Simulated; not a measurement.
F₂, charge -1, doublet, at the geometry of the source list (a state made from the parent by changing its charge; the spin is typed, not shown lowest) (a gas-phase anion, which may not be bound at this level), atoms displaced at random by about 0.02 Å a coordinate; PBE/STO-3G.

The input:
Input:
```yaml
crystal:
  periodic: [false, false, false]
  atoms:
    - {symbol: F, position_ang: [0.72593759, 0.00067136, 0.01239948]}
    - {symbol: F, position_ang: [-0.72660899, -0.02451253, -0.01446555]}
basis:
  gaussian:
    orbitals: STO-3G
hamiltonian:
  xc: pbe
total_charge: -1
magnetization: {spin_polarized: true, initial_magnetization: 1}
relax: {max_displacement: 0.5}
```

Question: Predict the main parts of the log of this run.

Answer: 
```
Functional definition: PBE
140 factors; integrals over basis functions are off by at most 2.1e-6 eV
mean field evaluation 1: about -5336.8450 eV, gradient 1.5e0 eV
mean field evaluation 2: about -5336.8626 eV, gradient 1.8e-1 eV
mean field evaluation 4: about -5336.8674 eV, gradient 9.4e-7 eV
mean field evaluation 8: about -5336.8674 eV, gradient 2.2e-6 eV
mean field -5336.86742001 eV, -196.1262602269 hartree, gradient 2.2e-6 eV, S^2 0.750000; 0 other end points of the search recorded, 0 dependent functions left out
the calculation of the forces begins
reference -5336.86742348 eV, -196.1262603544 hartree; 10, 9 occupied and 0, 1 virtual orbitals, 140 factors
relax step   1: F+E_penalty+E_count = -5336.86742001 eV  Δ(F+E_penalty+E_count) = +0.000e0 eV  max|allowed force component| = 1.510e1 eV/Å  Δτ_max = 0.0000 Å  (14 SCF iters, accepted)
these checks for a lower state are left out or cut short: starts, cluster_reference, orbital_swaps, neighbouring_geometries, increment
140 factors; integrals over basis functions are off by at most 1.5e-6 eV
mean field -5338.75747002 eV, -196.1957182835 hartree, gradient 2.4e-5 eV, S^2 0.750000; 0 other end points of the search recorded, 0 dependent functions left out
the calculation of the forces begins
reference -5338.75747361 eV, -196.1957184155 hartree; 10, 9 occupied and 0, 1 virtual orbitals, 140 factors
relax step   2: F+E_penalty+E_count = -5338.75747002 eV  Δ(F+E_penalty+E_count) = -1.890e0 eV  max|allowed force component| = 1.400e0 eV/Å  Δτ_max = 0.1420 Å  (14 SCF iters, accepted)
these checks for a lower state are left out or cut short: starts, cluster_reference, orbital_swaps, neighbouring_geometries, increment
140 factors; integrals over basis functions are off by at most 1.5e-6 eV
mean field evaluation 16: about -5338.7998 eV, gradient 5.4e-4 eV
mean field -5338.80369480 eV, -196.1974170129 hartree, gradient 7.8e-6 eV, S^2 0.750000; 0 other end points of the search recorded, 0 dependent functions left out
the calculation of the forces begins
reference -5338.80369840 eV, -196.1974171452 hartree; 10, 9 occupied and 0, 1 virtual orbitals, 140 factors
relax step   3: F+E_penalty+E_count = -5338.80369480 eV  Δ(F+E_penalty+E_count) = -4.622e-2 eV  max|allowed force component| = 4.869e-1 eV/Å  Δτ_max = 0.0251 Å  (14 SCF iters, accepted)
these checks for a lower state are left out or cut short: starts, cluster_reference, orbital_swaps, neighbouring_geometries, increment
140 factors; integrals over basis functions are off by at most 1.5e-6 eV
mean field -5338.81163377 eV, -196.1977087644 hartree, gradient 6.7e-6 eV, S^2 0.750000; 0 other end points of the search recorded, 0 dependent functions left out
the calculation of the forces begins
reference -5338.81163737 eV, -196.1977088969 hartree; 10, 9 occupied and 0, 1 virtual orbitals, 140 factors
relax step   4: F+E_penalty+E_count = -5338.81163377 eV  Δ(F+E_penalty+E_count) = -7.939e-3 eV  max|allowed force component| = 5.404e-2 eV/Å  Δτ_max = 0.0150 Å  (14 SCF iters, accepted)
these checks for a lower state are left out or cut short: starts, cluster_reference, orbital_swaps, neighbouring_geometries, increment
140 factors; integrals over basis functions are off by at most 1.4e-6 eV
mean field -5338.81174544 eV, -196.1977128684 hartree, gradient 1.3e-5 eV, S^2 0.750000; 0 other end points of the search recorded, 0 dependent functions left out
the calculation of the forces begins
reference -5338.81174905 eV, -196.1977130009 hartree; 10, 9 occupied and 0, 1 virtual orbitals, 140 factors
relax step   5: F+E_penalty+E_count = -5338.81174544 eV  Δ(F+E_penalty+E_count) = -1.117e-4 eV  max|allowed force component| = 3.183e-3 eV/Å  Δτ_max = 0.0020 Å  (11 SCF iters, accepted)
140 factors; integrals over basis functions are off by at most 1.4e-6 eV
mean field evaluation 32: about -5338.8101 eV, gradient 9.9e-3 eV
mean field -5338.81174544 eV, -196.1977128684 hartree, gradient 1.3e-5 eV, S^2 0.750000; 1 other end points of the search recorded, 0 dependent functions left out
the calculation of the forces begins
reference -5338.81174905 eV, -196.1977130009 hartree; 10, 9 occupied and 0, 1 virtual orbitals, 140 factors
Total energy: -5338.81174905 eV, -196.1977130009 hartree
Atom 0 at     0.909920     0.003861     0.015802 Å, force     0.003183     0.000055     0.000059 eV/Å
Atom 1 at    -0.910592    -0.027702    -0.017868 Å, force    -0.003183    -0.000055    -0.000059 eV/Å
Dipole moment:    -0.000000     0.000000    -0.000000 e Å
```
